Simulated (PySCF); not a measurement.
Isomers of C3H5NO, mass 71.037 u with the commonest isotopes. Level of theory: PBE0-D3(BJ)/def2-SVP geometry optimisation, gas phase in PySCF 2.14.0. One conformer each, none proved a minimum here; rigid rotors.

Task: Order these by radius of gyration √(Σ m r²/M), smallest first.
A. `[N:1]#[C:2][CH2:3][CH2:4][OH:5]` with C2–C3–C4–O5 59°, C3–C4–O5–H -66°
B. 2-oxazoline (`C1=NCCO1`)
C. `[CH3:1][CH2:2][N:3]=[C:4]=[O:5]` with C1–C2–N3–C4 -27° (ethylisocyanate)

Result: B (1.284 Å), A (1.615 Å), C (1.713 Å).

Task: Order these by dipole moment, largest first.
A. `[CH3:1][CH2:2][N:3]=[C:4]=[O:5]` with C1–C2–N3–C4 -27° (ethylisocyanate)
B. 2-oxazoline (`C1=NCCO1`)
C. `[N:1]#[C:2][CH2:3][CH2:4][OH:5]` with C2–C3–C4–O5 59°, C3–C4–O5–H -66°

Result: A (3.14 D), C (2.95 D), B (1.74 D).

Task: Order these by rotational constant A, largest first.
A. `[N:1]#[C:2][CH2:3][CH2:4][OH:5]` with C2–C3–C4–O5 59°, C3–C4–O5–H -66°
B. `[CH3:1][CH2:2][N:3]=[C:4]=[O:5]` with C1–C2–N3–C4 -27°
C. 2-oxazoline, `N1CCOC=1`

Result: B (16319 MHz), A (10767 MHz), C (8604 MHz).

```csv
SMILES,point group,Ia (u·Å²),Ib (u·Å²),Ic (u·Å²),κ,μa (D),μb (D),μc (D)
CCN=C=O,near Cs,30.97,180.87,204.94,-0.95,3.13,0.13,0.23
C1=NCCO1,near Cs,58.74,61.51,113.83,0.81,1.14,1.31,0.00
N#CCCO,C1,46.94,145.50,178.15,-0.84,1.76,2.33,0.38
```

Time and hardware: 3 timed runs behind this (PBE0-D3(BJ)/def2-SVP geometry optimisation; inputs of 10 atoms) needed 13 to 17 s of wall time each, on one thread of Arm Neoverse V2 (where recorded). Some hosts were shared with other jobs.
